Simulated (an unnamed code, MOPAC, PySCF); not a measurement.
Complex: H2O (SMILES O) (first 3 atoms) with C2H4 (SMILES C=C); geometry from B3LYP-D3(BJ)/def2-TZVP, rigid monomers moved along the line of their centres of mass till H3···C5 is 3.44 Å.
(charge 0, multiplicity 1):
```xyz
9

O      0.137     0.073    -0.507
H     -0.677     0.522    -0.758
H      0.116     0.040     0.459
C     -0.342    -0.614     3.803
C      0.286     0.554     3.854
H     -1.422    -0.682     3.865
H      0.198    -1.547     3.702
H      1.366     0.623     3.796
H     -0.254     1.487     3.958
```

Counterpoise-corrected where a basis set is named; no monomer relaxation. Rows marked so take none.

Cores are frozen in the correlated methods. CBS(a, b) extrapolates the correlation energy as X⁻³ and adds the Hartree–Fock energy of set b. Rows in 3-21G, 6-31G* carry no dispersion term and start afresh at each structure (6-31G* with six Cartesian d functions). The state that AM1, PM3 reach isn't checked.

The values were computed with the unnamed code; MOPAC for AM1, PM3 (differences of heats of formation); PySCF for 3-21G rows, 6-31G* rows, the dispersion terms.

Other levels give for the interaction energy: PBE/def2-TZVPPD -1.14; B3LYP/def2-TZVPPD -0.86; B3LYP-D3(BJ)/def2-TZVPPD -1.28; wB97M-V/def2-TZVPPD -1.24; MP2/CBS(aug-cc-pVDZ, aug-cc-pVTZ) + ΔCCSD(T)/aug-cc-pVDZ -1.21 kcal/mol.

### Question
What do these common cheap choices give for the same quantity: AM1, PM3, HF/6-31G*, HF/6-31G* (no counterpoise), B3LYP/3-21G (no counterpoise), B3LYP/6-31G*, B3LYP/6-31G* (no counterpoise), M06-2X/6-31G* (no counterpoise)?

### Answer
AM1 -0.15; PM3 -0.29; HF/6-31G* -1.05; HF/6-31G* (no counterpoise) -1.53; B3LYP/3-21G (no counterpoise) -1.44; B3LYP/6-31G* -1.01; B3LYP/6-31G* (no counterpoise) -1.47; M06-2X/6-31G* (no counterpoise) -1.58 kcal/mol. They span -1.58 to -0.15 kcal/mol.
